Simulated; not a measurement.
Reaction: C2H3Cl (SMILES ClC=C) → C2H2Cl (SMILES [CH]=CCl, doublet) + H (doublet) (the C-H bond breaks)
Each species at its own B3LYP-D3(BJ)/def2-TZVP minimum.

Total energies in hartree. Radicals and triplets start from unrestricted determinants; spin-orbit coupling is neglected. Cores are frozen in correlated methods. No relativity. Where a partner has so few electrons that a lower coupled-cluster level is exact, that level stands in. The UHF reference of C2H2Cl ([CH]=CCl, doublet) is spin-contaminated (<S^2> up to 0.20 over the pure value in the sets run).

```tsv
species	HF/cc-pV(T+d)Z	CCSD(T)/cc-pV(T+d)Z	HF/cc-pV(Q+d)Z	CCSD(T)/cc-pV(Q+d)Z	CCSD(T)/cc-pV(D+d)Z	CCSDT(Q)/cc-pV(D+d)Z
1: C2H3Cl (SMILES C=CCl)	-537.00250	-537.57646	-537.01120	-537.62266	-537.42185	-537.42369
2: C2H2Cl (SMILES [CH]=CCl, doublet)	-536.35607	-536.88771	-536.36458	-536.93252	-536.73917	-536.74177
3: H (doublet)	-0.49981	-0.49981	-0.49995	-0.49995	-0.49928	-0.49928
```

### Question
Work out the bond dissociation energy (enthalpy at 298 K, B3LYP-D3(BJ) rigid-rotor harmonic-oscillator terms) in kcal/mol: take Hartree-Fock from cc-pV(Q+d)Z, extrapolate the CCSD(T) correlation energy as X^-3 (X = 3, 4), and add CCSDT(Q) - CCSD(T) in cc-pV(D+d)Z. The further terms named in the bracket sum to -0.01136 hartree. 1 hartree = 627.51 kcal/mol.

### Answer

Species 1: correlation (64·(-0.61146) - 27·(-0.57396))/37 = -0.63882; step -0.00184; E1 = -537.01120 + (-0.63882) + (-0.00184) = -537.65186
Species 2: correlation (64·(-0.56794) - 27·(-0.53164))/37 = -0.59443; step -0.00260; E2 = -536.36458 + (-0.59443) + (-0.00260) = -536.96161
Species 3: correlation (64·(0.00000) - 27·(0.00000))/37 = 0.00000; step +0.00000; E3 = -0.49995 + (0.00000) + (+0.00000) = -0.49995
-1·E1 +1·E2 +1·E3 -0.01136 = 0.17894 hartree = 112.3 kcal/mol.
